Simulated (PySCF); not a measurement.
# C4H9N (cyclobutylamine): levels of theory compared

Aim: a comparison of 4 runs (HF/STO-3G, B3LYP/6-31G*, PBE0/def2-SVP, PBE0/def2-SVPD) of C4H9N (cyclobutylamine). The job is set up through a Python script.

Program for the calculation: PySCF 2.14.0.

## Step 1: Starting point

C4H9N: 14 atoms, total charge 0, spin state singlet. As SMILES, `NC1CCC1`. The shape is that of a PBE0-D4/def2-TZVP optimisation. This is one conformer, not always the lowest.

Bond lengths: N1–C2 1.446 Å, C2–C3 1.537 Å, C3–C4 1.540 Å, C2–C5 1.537 Å, C4–C5 1.540 Å, N1–H6 1.014 Å, N1–H7 1.014 Å, C2–H8 1.101 Å, C3–H9 1.092 Å, C3–H10 1.093 Å, C4–H11 1.092 Å, C4–H12 1.090 Å, C5–H13 1.092 Å, C5–H14 1.093 Å. Some angles: N1–C2–C3 116.8°, N1–C2–C5 116.8°, C3–C2–C5 88.2°, C2–C3–C4 88.2°, C3–C4–C5 88.0°, C2–C5–C4 88.2°, N1–C2–H8 113.8°, C3–C2–H8 109.2°, C5–C2–H8 109.2°, C2–N1–H6 110.4°.

## Step 2: Energy and gradient at HF/STO-3G (run 1)

calc.py reads:

```python
import pyscf.grad
from pyscf import gto

mol = gto.M(
    atom='''
N     -1.210760     0.379800     1.437880
C     -0.595880    -0.218410     0.273490
C      0.882920    -0.619240     0.398220
C      1.095800    -0.094430    -1.034250
C     -0.192190     0.733180    -0.864300
H     -2.139910     0.717190     1.212490
H     -1.323230    -0.310580     2.171820
H     -1.165090    -1.062820    -0.146330
H      1.120740    -1.662550     0.613560
H      1.373900     0.023910     1.132330
H      0.973650    -0.885210    -1.777340
H      2.020620     0.442300    -1.246860
H     -0.864700     0.835020    -1.717980
H      0.024130     1.721840    -0.452720
''',
    charge=0,
    basis='sto-3g',
    max_memory=1860,
    spin=0,
    verbose=4,
)

mf = mol.RHF()
mf.conv_tol = 1e-10
mf.kernel()
if not mf.converged:
    mf = mf.newton().run(mf.mo_coeff, mf.mo_occ)

e_final = mf.e_tot
print(f'total energy: {e_final:.8f} hartree')
grad = mf.Gradients().kernel()
mf.analyze()
```

Started as:

```console
$ OMP_NUM_THREADS=1 python calc.py
```

Output:

```text
PySCF version 2.14.0

[... 67 lines left out ...]
total energy: -208.58313268 hartree
[... 16 lines left out ...]
Two-electron Coulomb Energy =          287.847244468764302
[... 6 lines left out ...]
MO #4   energy= -11.0313744664226  occ= 2
[... 4 lines left out ...]
MO #9   energy= -0.827977417496925 occ= 2
[... 4 lines left out ...]
MO #14  energy= -0.530274940239732 occ= 2
[... 4 lines left out ...]
MO #19  energy= -0.395274011154477 occ= 2
[... 4 lines left out ...]
MO #24  energy= 0.62741749794446   occ= 0
[... 4 lines left out ...]
MO #29  energy= 0.757463913895037  occ= 0
[... 4 lines left out ...]
MO #34  energy= 0.919174400266131  occ= 0
[... 51 lines left out ...]
Dipole moment(X, Y, Z, Debye): -0.82829, -0.99051, -0.35612
```

Wall time 3.9 s (1 thread of Intel Xeon at 2.50GHz (Skylake/Cascade Lake), shared host); peak memory 0.12 GiB.

## Step 3: Energy and forces at B3LYP/6-31G(d) (spherical functions) (run 2)

run.py reads:

```python
import pyscf.grad
from pyscf import gto, dft

mol = gto.Mole()
mol.atom = [
    ('N', (-1.210760, 0.379800, 1.437880)),
    ('C', (-0.595880, -0.218410, 0.273490)),
    ('C', (0.882920, -0.619240, 0.398220)),
    ('C', (1.095800, -0.094430, -1.034250)),
    ('C', (-0.192190, 0.733180, -0.864300)),
    ('H', (-2.139910, 0.717190, 1.212490)),
    ('H', (-1.323230, -0.310580, 2.171820)),
    ('H', (-1.165090, -1.062820, -0.146330)),
    ('H', (1.120740, -1.662550, 0.613560)),
    ('H', (1.373900, 0.023910, 1.132330)),
    ('H', (0.973650, -0.885210, -1.777340)),
    ('H', (2.020620, 0.442300, -1.246860)),
    ('H', (-0.864700, 0.835020, -1.717980)),
    ('H', (0.024130, 1.721840, -0.452720)),
]
mol.basis = '6-31g*'
mol.verbose = 4
mol.charge = 0
mol.max_memory = 1860
mol.build()

calc0 = dft.RKS(mol, xc='b3lyp')
calc0.conv_tol = 1e-10
calc0.grids.level = 5
calc0.kernel()
if not calc0.converged:
    calc0 = calc0.newton().run(calc0.mo_coeff, calc0.mo_occ)

energy = calc0.e_tot
print('E(%s) = %.9f' % ('B3LYP', energy))
grad = calc0.Gradients().kernel()
calc0.analyze()
```

Started as:

```console
$ OMP_NUM_THREADS=1 python run.py
```

Output:

```text
PySCF version 2.14.0

[... 108 lines left out ...]
MO #4   energy= -10.1620674747603  occ= 2
[... 11 lines left out ...]
MO #16  energy= -0.335208010704037 occ= 2
[... 11 lines left out ...]
MO #28  energy= 0.198024708606656  occ= 0
[... 11 lines left out ...]
MO #40  energy= 0.623914097192614  occ= 0
[... 11 lines left out ...]
MO #52  energy= 0.92154768832906   occ= 0
[... 11 lines left out ...]
MO #64  energy= 1.61162491956726   occ= 0
[... 11 lines left out ...]
MO #76  energy= 2.16608920790432   occ= 0
[... 11 lines left out ...]
MO #88  energy= 2.86897594454861   occ= 0
[... 105 lines left out ...]
Dipole moment(X, Y, Z, Debye): -0.92347, -0.90594, -0.18447
```

Run time: 80 s. Hardware: 1 thread of Intel Xeon at 2.50GHz (Skylake/Cascade Lake), shared host; peak memory 0.9 GiB.

Run 3 isn't shown in full; the table further down has it.

## Step 4: Energy and forces at PBE0/def2-SVPD (run 4)

run.py reads:

```python
import pyscf.grad
from pyscf import gto, dft

mol = gto.M(
    atom=[
    ('N', (-1.210760, 0.379800, 1.437880)),
    ('C', (-0.595880, -0.218410, 0.273490)),
    ('C', (0.882920, -0.619240, 0.398220)),
    ('C', (1.095800, -0.094430, -1.034250)),
    ('C', (-0.192190, 0.733180, -0.864300)),
    ('H', (-2.139910, 0.717190, 1.212490)),
    ('H', (-1.323230, -0.310580, 2.171820)),
    ('H', (-1.165090, -1.062820, -0.146330)),
    ('H', (1.120740, -1.662550, 0.613560)),
    ('H', (1.373900, 0.023910, 1.132330)),
    ('H', (0.973650, -0.885210, -1.777340)),
    ('H', (2.020620, 0.442300, -1.246860)),
    ('H', (-0.864700, 0.835020, -1.717980)),
    ('H', (0.024130, 1.721840, -0.452720)),
],
    spin=0,
    basis='def2-svpd',
    max_memory=1860,
    verbose=3,
    charge=0,
)

mf = dft.RKS(mol, xc='pbe0')
mf.conv_tol = 1e-10
mf.grids.level = 5
mf.kernel()
if not mf.converged:
    mf = mf.newton().run(mf.mo_coeff, mf.mo_occ)

etot = mf.e_tot
print(f'total energy: {etot:.8f} hartree')
grad = mf.Gradients().kernel()
mf.analyze()
```

Started as:

```console
$ OMP_NUM_THREADS=1 python run.py
```

Output:

```text
converged SCF energy = -212.172089907365
[... 21 lines left out ...]
MO #12  energy= -0.493582372757195 occ= 2
[... 19 lines left out ...]
MO #32  energy= 0.171214883254111  occ= 0
[... 19 lines left out ...]
MO #52  energy= 0.365303595562979  occ= 0
[... 19 lines left out ...]
MO #72  energy= 0.51654314322511   occ= 0
[... 19 lines left out ...]
MO #92  energy= 0.903547725812648  occ= 0
[... 19 lines left out ...]
MO #112 energy= 1.32907471070968   occ= 0
[... 19 lines left out ...]
MO #132 energy= 1.94722695238192   occ= 0
[... 19 lines left out ...]
MO #152 energy= 2.43103412236312   occ= 0
[... 19 lines left out ...]
MO #172 energy= 3.63356144992111   occ= 0
[... 15 lines left out ...]
Dipole moment(X, Y, Z, Debye): -0.81568, -0.89527, -0.26479
```

Wall time 4.7 min (1 thread of Intel Xeon at 2.50GHz (Skylake/Cascade Lake), shared host); peak memory 2.3 GiB.

## Step 5: The series

| run | level | integration grid | energy (Eh) | dipole moment (D) | HOMO energy (eV) | LUMO energy (eV) | wall time |
| --- | --- | --- | --- | --- | --- | --- | --- |
| 1 | HF/STO-3G | – | -208.583133 | 1.34 | -8.51 | 15.06 | 3.9 s |
| 2 | B3LYP/6-31G* (spherical functions) | 5 | -212.553673 | 1.31 | -6.13 | 2.33 | 80 s |
| 3 | PBE0/def2-SVP | 5 | -212.155212 | 1.29 | -6.52 | 1.83 | 2.5 min |
| 4 | PBE0/def2-SVPD | 5 | -212.172090 | 1.24 | -6.81 | 0.84 | 4.7 min |

## Step 6: Outcome

```
                       quantity          value
            run 4: total energy  -212.17209 Eh
           run 4: dipole moment         1.24 D
             run 4: HOMO energy       -6.81 eV
             run 4: LUMO energy        0.84 eV
           run 4: HOMO–LUMO gap        7.65 eV
run 4: largest force on an atom     0.252 eV/Å
```

**Reading.** The dipole moment (its size) runs from 1.24 D (PBE0/def2-SVPD) to 1.34 D (HF/STO-3G). The two ends differ in method and basis. The HOMO–LUMO gap runs from 7.65 eV (PBE0/def2-SVPD) to 23.57 eV (HF/STO-3G). Totals of different functionals can't be ranked against each other. In run 1 the basis is minimal, so the values are rough. All runs together took 8.6 min, the longest 4.7 min.
